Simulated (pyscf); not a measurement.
HO–B(F)–F + water (H₂O) → HO–B(OH)–F + hydrogen fluoride (HF), a four-centre exchange (singlet surface; B–F, H–O broken, B–O, F–H formed). PySCF, gas phase, ωB97X-D3(BJ)/def2-SVP geometries. MP2 and CC: frozen core, UHF for open shells. ΔMP2 is the change of the MP2 total energy from the triple- to the quadruple-zeta basis. Energies in eV from the separated reactants.

Small-basis levels: PySCF, no dispersion term, spherical d functions. 

### Question
Quick B3LYP/6-31G* single points give ΔE‡ = 0.66 eV and ΔE = +0.42 eV. What does CCSD(T)/def2-TZVPP + ΔMP2(QZVPP) give, and how far is the quick result from it?

### Answer
CCSD(T)/def2-TZVPP + ΔMP2(QZVPP) gives ΔE‡ = 0.94 eV and ΔE = +0.14 eV. B3LYP/6-31G* lies 0.28 eV under it in the barrier and 0.28 eV over it in the reaction energy, so on this step it does not hold to within 0.13 eV. CCSD(T)/def2-TZVPP + ΔMP2(QZVPP) has limits of its own. On the reactant side the descent ends in a complex, 0.24 eV under the separated species and 1.08 eV under the saddle at ωB97X-D3(BJ)/def2-TZVP. On the product side the descent ends in a complex, 0.23 eV under the separated products and 0.92 eV under the saddle at ωB97X-D3(BJ)/def2-TZVP. At ωB97X-D3(BJ)/def2-TZVP the barrier from the zero used here is 0.84 eV. The same reactants have a lower saddle, for the identity exchange in which water's oxygen replaces the OH group and HO–B(F)–F + H₂O comes back (barrier +0.54 eV at ωB97M-D3(BJ)/def2-TZVP, against +0.82 eV here). This is the saddle that the search found; another between the same sides may lie lower. The CCSD(T) − MP2 part came from the unnamed code, without density fitting, on the same reference.
